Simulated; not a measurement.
Input file for the program: R-r2SCAN/def2-TZVPPD on SiH4 (SMILES [SiH4]) with ghost functions. Files ending in .json are basis or fitting sets from the Basis Set Exchange.

Input:
```yaml
crystal:
  periodic: [false, false, false]
  atoms:
    - {symbol: Si, position_ang: [-0.29028373, -0.03819168, 0.13972223]}
    - {symbol: H, position_ang: [-0.54334832, -0.04653378, -1.32105871]}
    - {symbol: H, position_ang: [1.09635556, 0.41419037, 0.38738138]}
    - {symbol: H, position_ang: [-0.47525927, -1.40575667, 0.67126502]}
    - {symbol: H, position_ang: [-1.24275235, 0.88783668, 0.79035692]}
basis:
  gaussian:
    orbitals: def2-TZVPPD.json
    ghost_atoms:
      - {symbol: C, position_ang: [0.95295818, 0.06320279, 3.63338236]}
      - {symbol: C, position_ang: [-0.22600442, 0.02948742, 3.83619811]}
      - {symbol: H, position_ang: [1.99913003, 0.09351394, 3.44982888]}
      - {symbol: H, position_ang: [-1.27326366, -0.00010401, 4.01365927]}
hamiltonian:
  xc: {name: r2SCAN}
scf: {lower_state_search: off}
```

The log:

```
WARN dft: RAYON_NUM_THREADS=1 ignored (pool sized by the plan → 1); use --threads N
Functional definition: r2SCAN
these checks for a lower state are left out or cut short: stability, starts, cluster_reference, orbital_swaps, neighbouring_geometries, increment
integrals: 0.11 GiB planned
957 factors; their error is unknown
mean field: 0.90 GiB planned
mean field evaluation 1: about -7941.2604 eV, gradient 1.2e1 eV
mean field evaluation 2: about -7941.6604 eV, gradient 6.2e0 eV
mean field evaluation 4: about -7941.7771 eV, gradient 8.6e-2 eV
mean field evaluation 8: about -7941.7601 eV, gradient 1.4e-3 eV
mean field -7941.76007569 eV, -291.8542996631 hartree, gradient 4.2e-6 eV, S^2 0.000000; 0 other end points of the search recorded, 0 dependent functions left out
reference -7941.76008730 eV, -291.8543000899 hartree; 9, 9 occupied and 215, 215 virtual orbitals, 957 factors
Total energy: -7941.76008730 eV, -291.8543000899 hartree
Checks for a lower state left out: stability, starts, cluster_reference, orbital_swaps, neighbouring_geometries, increment
```

Self-consistency was reached.

Cost: around 1.5 core-seconds (rough).
